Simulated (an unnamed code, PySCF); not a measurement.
Noncovalent pair: H2O (SMILES O) (first 3 atoms) with C2H2 (SMILES C#C); geometry from B3LYP-D3(BJ)/def2-TZVP.
(charge 0, multiplicity 1):
```json
[
 {"atom": "O", "x (Å)": "0.0845", "y (Å)": "-0.3113", "z (Å)": "-0.1099"},
 {"atom": "H", "x (Å)": "0.9437", "y (Å)": "-0.1383", "z (Å)": "-0.5090"},
 {"atom": "H", "x (Å)": "-0.5401", "y (Å)": "0.2448", "z (Å)": "-0.5874"},
 {"atom": "C", "x (Å)": "-0.0501", "y (Å)": "-0.1227", "z (Å)": "3.1020"},
 {"atom": "C", "x (Å)": "-0.0834", "y (Å)": "0.0229", "z (Å)": "4.2910"},
 {"atom": "H", "x (Å)": "-0.0188", "y (Å)": "-0.2459", "z (Å)": "2.0399"},
 {"atom": "H", "x (Å)": "-0.1140", "y (Å)": "0.1477", "z (Å)": "5.3456"}
]
```

Monomers are frozen at their geometry in the pair; levels with a basis set take the counterpoise correction. Rows marked so take none.

Frozen-core correlation. CBS(a, b) extrapolates the correlation energy as X⁻³ and adds the Hartree–Fock energy of set b. Rows in 3-21G, 6-311+G** carry no dispersion term and start afresh at each structure.

Codes used: unnamed code; PySCF for 3-21G rows, 6-311+G** rows. Each number belongs to the level named beside it.

### Question
Estimate the interaction energy that B3LYP/6-311+G** (no counterpoise) returns for this input.

### Answer
-141 meV

### Question
What is the computed interaction energy (MP2/CBS(aug-cc-pVTZ, aug-cc-pVQZ) + ΔCCSD(T)/aug-cc-pVTZ)?

### Answer
-123 meV

### Question
Estimate the interaction energy that HF/3-21G (no counterpoise) returns for this input.

### Answer
-350 meV
